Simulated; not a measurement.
# UPBE/6-311G(d,p) run of NH+ (SMILES [NH+])

What is the vertical doublet–quartet gap of NH+ at UPBE/6-311G**? 

The calculation is run with an electronic-structure code.

8 further runs of the same task are left out: 2 that didn't finish, 6 set aside as unsound or not needed.

## 1. Starting point

NH+ has 2 atoms, charge +1, and is taken as a doublet. As SMILES, `[NH+]`. Geometry: relaxed at GFN2-xTB.

Bond lengths: N1–H2 1.093 Å.

## 2. The energy at UPBE/6-311G(d,p)

Contents of input.yaml:

```yaml
crystal:
  periodic: [false, false, false]
  atoms:
    - {symbol: "N", position_ang: [0.000000, 0.000000, 0.000000]}
    - {symbol: H, position_ang: [0.000000, 0.000000, 1.092650]}
basis:
  gaussian:
    orbitals: 6-311G_st__st_.json
accuracy: high
magnetization:
  spin_polarized: true
  initial_magnetization: 1
hamiltonian:
  xc: pbe
total_charge: 1
```

The basis set 6-311G** is read from a file made from the Basis Set Exchange's data (not shown).

The run is started by

```bash
$ dft run input.yaml --threads 1 --pin off --max-ram 2610MiB --events-out events.jsonl --progress --plain --runs-dir runs
```

The program printed:

```text
Warning: RAYON_NUM_THREADS=1 ignored (pool sized by the plan → 1); use --threads N
Functional definition: PBE
  name "PBE"
  parameter kappa = 0.804
  parameter beta = 0.06672455060314922
  exchange = pbe_x(kappa = kappa, mu = beta*pi^2/3)
  correlation = pbe_c(beta = beta)
357 factors; integrals over basis functions are off by at most 3.5e-9 eV
mean field evaluation 1: about -1485.2698 eV, gradient 2.3e1 eV
mean field evaluation 2: about -1485.3245 eV, gradient 2.1e1 eV
mean field evaluation 4: about -1487.4483 eV, gradient 1.7e-1 eV
mean field evaluation 8: about -1487.4463 eV, gradient 7.1e-4 eV
mean field evaluation 16: about -1487.4463 eV, gradient 2.0e-7 eV
mean field evaluation 32: about -1485.2698 eV, gradient 2.3e1 eV
mean field -1487.53295181 eV, -54.6658276930 hartree, gradient 1.3e-8 eV, S^2 1.096494; 4 other end points of the search recorded, 0 dependent functions left out
reference -1487.53295338 eV, -54.6658277508 hartree; 4, 3 occupied and 20, 21 virtual orbitals, 357 factors
Total energy: -1487.53295338 eV, -54.6658277508 hartree
```

Wall time 1.3 s (1 thread of Arm Neoverse V1, shared host).

## 3. The quartet

Contents of job.yaml:

```yaml
crystal:
  periodic: [false, false, false]
  atoms:
    - symbol: "N"
      position_ang: [0.000000, 0.000000, 0.000000]
    - symbol: H
      position_ang: [0.000000, 0.000000, 1.092650]
basis:
  gaussian:
    orbitals: 6-311G_st__st_.json
total_charge: 1
magnetization:
  spin_polarized: true
  initial_magnetization: 3
hamiltonian:
  xc: {name: PBE}
accuracy: high
```

The basis set 6-311G** is read from a file made from the Basis Set Exchange's data (not shown).

The run is started by

```bash
$ dft run job.yaml --threads 1 --pin off --max-ram 2610MiB --events-out events.jsonl --progress --plain --runs-dir runs
```

The program printed, shortened:

```text
Warning: RAYON_NUM_THREADS=1 ignored (pool sized by the plan → 1); use --threads N
[... 6 set-up lines as earlier in the session ...]
357 factors; integrals over basis functions are off by at most 3.5e-9 eV
mean field evaluation 1: about -1484.8510 eV, gradient 2.5e1 eV
mean field evaluation 2: about -1485.4162 eV, gradient 2.2e1 eV
mean field evaluation 4: about -1487.4563 eV, gradient 4.9e-1 eV
mean field evaluation 8: about -1487.4560 eV, gradient 7.6e-4 eV
mean field evaluation 16: about -1487.4560 eV, gradient 1.9e-8 eV
mean field -1487.45600834 eV, -54.6630000727 hartree, gradient 1.9e-8 eV, S^2 3.751217; 0 other end points of the search recorded, 0 dependent functions left out
reference -1487.45601003 eV, -54.6630001349 hartree; 5, 2 occupied and 19, 22 virtual orbitals, 357 factors
Total energy: -1487.45601003 eV, -54.6630001349 hartree
```

Run time: 0.57 s. Hardware: 1 thread of Arm Neoverse V1, shared host.

## 4. What came out

At UPBE/6-311G**:

```
                                        quantity         value
                           doublet: total energy  -54.66583 Eh
                                   doublet: ⟨S²⟩         1.096
                           quartet: total energy  -54.66300 Eh
                                   quartet: ⟨S²⟩         3.751
vertical energy of the quartet above the doublet      0.077 eV
```

**Reading.** At this shape the quartet lies 0.08 eV (7.4 kJ/mol) above the doublet. ⟨S²⟩ (doublet) is 1.10 where a pure doublet has 0.75: the reference is spin-contaminated.
